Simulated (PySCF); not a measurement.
An unknown is described by computed data only.

Formula: C5H4F; charge -1.

* Couplings: largest of the computed one-bond spin–spin couplings (means over like bonds): 19F–13C -276.7, 13C–1H +161.2 (×2), 13C–1H +159.5 (×2), 13C–13C +82.5 (×2), 13C–13C +67.9 (×2), 13C–13C +65.2 Hz [B3LYP/pcJ-1, spin–dipole term left out for some pairs]
* 13C NMR: chemical shifts (computed TMS as zero) by class: 158.1 (1 C), 89.7 (2 C), 79.4 (2 C) ppm [GIAO KT2/pcSseg-2]
* Rotational structure: rotational constants A, B, C: 8.856, 3.420, 2.467 GHz [PBE0-D3(BJ)/def2-SVP]
* 1H NMR: chemical shifts (computed TMS as zero) by class: 5.25 (2 H), 5.24 (2 H) ppm [GIAO KT2/pcSseg-2]
* XPS: C1s 283.9 (×2), C1s 283.9 (×2), C1s 285.9, F1s 687.3 eV [ΔSCF SCAN, pcX-2 on the ionised atom, pcseg-1 elsewhere, spin-free X2C]
* NMR, other nuclei: isotropic shieldings of nuclei other than C and H, by class: 342 (1 F) ppm [GIAO KT2/pcSseg-2]

The electronic properties come from PySCF, for the isolated species, density fitting. Levels stand in brackets. Isolated species at its PBE0-D3(BJ)/def2-SVP geometry, gas phase. The HOMO energy is positive, so at this level the finite basis confines the outermost electrons. No diffuse functions stand in pcJ-1 and pcSseg-2, which bears on an anion's orbital energies. NMR values are class means; diastereotopic atoms form classes of their own.

Task: Give a SMILES that accounts for the data.

Result: Numbering: `[F:1][c:2]1[cH:3][cH:4][cH:5][cH-:6]1`. 5 carbons fall into 3 classes; from least to most shielded: aromatic C–F carbon [C2] (158.1 ppm), aromatic CH carbon [C4/C5] (89.7 ppm, 2 C), aromatic CH carbon [C3/C6] (79.4 ppm, 2 C). Hydrogen classes from least to most shielded: 2 H on 2 aromatic CH carbons, C3/C6 (5.25 ppm), 2 H on 2 aromatic CH carbons, C4/C5 (5.24 ppm). The other shieldings belong to: 342 ppm, aryl fluorine [F1]. The couplings run between: -276.7 Hz, aryl fluorine [F1] and aromatic C–F carbon [C2]; +161.2 Hz, aromatic CH carbon [C3] and its hydrogen (with 1 like pair); +159.5 Hz, aromatic CH carbon [C4] and its hydrogen (with 1 like pair); +82.5 Hz, aromatic C–F carbon [C2] and aromatic CH carbon [C3] (with 1 like pair); +67.9 Hz, aromatic CH carbon [C3] and aromatic CH carbon [C4] (with 1 like pair); +65.2 Hz, aromatic CH carbon [C4] and aromatic CH carbon [C5]. The core levels belong to: C1s 283.9 eV, aromatic CH carbon [C4/C5]; C1s 283.9 eV, aromatic CH carbon [C3/C6]; C1s 285.9 eV, aromatic C–F carbon [C2]; F1s 687.3 eV, aryl fluorine [F1]. The optimised geometry has point group C2v and is an asymmetric top. Structure: `Fc1ccc[cH-]1`. The assignments are read from this structure; whether some other isomer fits the data as well wasn't checked.

Cost: 4 timed runs behind this (inputs of 10 atoms) took 18 to 41 s of wall time each, on one thread (processor not recorded). Among them: B3LYP/pcJ-1 indirect spin-spin coupling, 18 s; PBE0-D3(BJ)/def2-SVP geometry optimisation, 20 s; KT2/pcSseg-2 NMR shielding, 41 s. Each time covers all that its run computed.
